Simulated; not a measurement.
**GeH4⁺, doublet: breathe scan**

Starting geometry (PBE0/def2-TZVP stationary point for this spin, not checked as a minimum):

```csv
atom,x (Å),y (Å),z (Å)
Ge,0.0000,0.0000,0.0000
H,0.5613,1.0339,1.0326
H,-0.5699,-1.0297,1.0321
H,-0.5592,1.0308,-1.0368
H,0.5678,-1.0351,-1.0279
```

From there all distances are scaled together; atoms are numbered as listed. Energies are in kJ/mol, counted from the starting geometry at the same level.

Basis 6-31G (Cartesian d functions). Only valence electrons are correlated (noble-gas cores and the filled d shells of p-block atoms frozen). Prefix R: restricted or restricted open-shell reference. Active spaces: valence = (7e, 8o) chosen from the atoms' valence shells. No spin–orbit coupling is included, and no scalar relativity.

Coupled cluster chose its determinant by trial CCSD, here up to 0.73 eV above the lowest Hartree–Fock solution of its kind. Runs in a small pair space aren't shown, since their orbitals change along the scan. A value is left out where its run failed or describes another state than the reference as far as symmetry and spin tell, or, spin-broken singlets apart, can't be checked.

Full CI is exact within this basis and frozen core; it isn't the basis-set limit.

```csv
scale of all distances,full CI,error RCCSD,error RCCSD(T),error BCCD(T),error NEVPT2 (valence space),error MRCISD (valence space),error MRCISD+Q (valence space)
0.886,148.0,-1.8,-0.7,-0.7,0.6,-0.3,-0.3
1.000,0.0,0.0,0.0,0.0,0.0,0.0,0.0
1.126,47.0,3.7,1.2,1.3,-1.0,0.1,0.1
1.323,256.8,17.2,5.6,5.6,-2.3,0.1,0.1
1.508,430.7,45.6*,12.0*,12.9*,-2.9,-0.1,-0.1
1.747,–,–,–,–,–,–,–
2.014,–,–,–,–,–,–,–
2.387,–,–,–,–,–,–,–
```

An asterisk marks runs whose energy the program itself flagged as in doubt.

Errors are those of relative energies. In total energy the starting point itself misses full CI by: RCCSD 6.2, RCCSD(T) 1.8, BCCD(T) 1.9, NEVPT2 (valence space) 9.7, MRCISD (valence space) 0.7, MRCISD+Q (valence space) 0.4 kJ/mol.

Spread of the error over the points with a reference, to 1.508 (largest less smallest): MRCISD (valence space) 0.5, MRCISD+Q (valence space) 0.5, NEVPT2 (valence space) 3.5, RCCSD(T) 12.6, BCCD(T) 13.6, RCCSD 47.4 kJ/mol.

Going outwards, the relative energy of RCCSD first misses by more than 4.2 kJ/mol (1 kcal/mol) at 1.323.

Going outwards, the relative energy of BCCD(T) first misses by more than 4.2 kJ/mol (1 kcal/mol) at 1.323.

Time and hardware: 169 timed runs behind this (inputs of 5 atoms; 1 unconverged or failed) lasted 0.39 s to 4.3 min of wall time each (median 4.2 s), on one thread of Arm Neoverse V2. Among them: BCCD(T)/6-31G (8 runs), 1 to 16 s each; CCSD(T)/6-31G (16 runs), 1.3 to 15 s each; PBE0/6-31G (8 runs), 1.3 to 16 s each; PBE/6-31G (8 runs), 0.84 to 16 s each. Launch command: `dft run in.yaml --threads 1 --pin off --events-out ev --progress --plain --max-ram 2393MiB`. The times give a sense of scale, and aren't a controlled comparison. The hosts were shared with other jobs. The program was a development build.
